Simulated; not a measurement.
Relaxing AlCr

Level of theory: DFT PBE, scalar-relativistic, plane waves, PAW. Cutoff 420 eV, Γ-centred k mesh, Gaussian smearing, collinear spin, first started from parallel moments.

The start puts AlCr on the zinc blende structure type (F-43m, No. 216), with Al in place of Zn, Cr in place of S, at a guessed volume.

```
Al Cr
1.0
     0.00000    2.46315    2.46315
     2.46315    0.00000    2.46315
     2.46315    2.46315    0.00000
Al Cr
1 1
Cartesian
  0.0000 0.0000 0.0000
  3.6947 3.6947 3.6947
```

Cell and atoms relax at zero pressure; the relaxation can't lower the symmetry of the start. After a coarse first stage the cell is made exact in the group found at 0.06 Å.

Formation energies are uncorrected and refer to the elements' standard structures at the same level.

Problem. What does it relax into?

Solution. It keeps F-43m (No. 216). The result has the zinc blende structure. Conventional cell: a = 5.974 Å. Al is coordinated by 4 Cr at 2.59 Å; Cr has 4 Al at 2.59 Å.

```cif
data_structure
_symmetry_space_group_name_H-M 'F-43m'
_symmetry_Int_Tables_number 216
_cell_length_a 5.9744
_cell_length_b 5.9744
_cell_length_c 5.9744
_cell_angle_alpha 90.000
_cell_angle_beta 90.000
_cell_angle_gamma 90.000
_cell_volume 213.25
loop_
_atom_site_label
_atom_site_type_symbol
_atom_site_symmetry_multiplicity
_atom_site_Wyckoff_symbol
_atom_site_fract_x
_atom_site_fract_y
_atom_site_fract_z
_atom_site_occupancy
Al1 Al 4 a 0.00000 0.00000 0.00000 1
Cr1 Cr 4 c 0.25000 0.25000 0.25000 1
```

Problem. What are its volume, energy, gap and moment?

Solution. The volume per atom is 26.66 Å³. The density is 2.46 g/cm³ and the energy over the elements is 1.51 eV/atom. The gap on the 16×16×16 mesh is 0 eV (a metal) and the net moment per atom is 2.12 μB. The largest site moment is 3.57 μB.

The final run used a 16×16×16 mesh on its 2-atom cell and 0.10 eV smearing. The k mesh leaves about 4 meV/atom of noise in metals. A structure relaxed within its symmetry needn't be a true minimum. The steps took roughly 120 core-seconds in all.

Cost: 3 runs of about 2 core-minutes in all, on Arm Neoverse V2 (shared hosts).